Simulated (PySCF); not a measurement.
Lewis adducts of Al(F)3. All species are isolated molecules in the gas phase. One relaxed conformer stands for each flexible species; it need not be the lowest. Strings in code marks are SMILES.

Level of theory: PBE-D3(BJ)/def2-TZVP // B3LYP-D3(BJ)/def2-SVP (PySCF). All candidates: neutral, multiplicity 1. Excitations are Tamm–Dancoff values on a coarser integration grid. The basis has no diffuse functions, so Rydberg states are missing or too high.

The HOMO–LUMO gap is 5.10 eV, the HOMO is -4.74 eV and the T1 excitation (TDA) is 5.00 eV.

Task: Identify which member has these values.
A) `CN(C)C`
B) [Al(F)3(CH3OH)]
C) [Al(F)3(N(CH3)3)]
D) [Al(F)3(H2O)]

Result: A, `CN(C)C`. The others give [Al(F)3(CH3OH)]: 7.02 eV, -8.40 eV, 6.98 eV; [Al(F)3(N(CH3)3)]: 7.38 eV, -7.87 eV, 7.27 eV; [Al(F)3(H2O)]: 6.77 eV, -8.58 eV, 6.74 eV
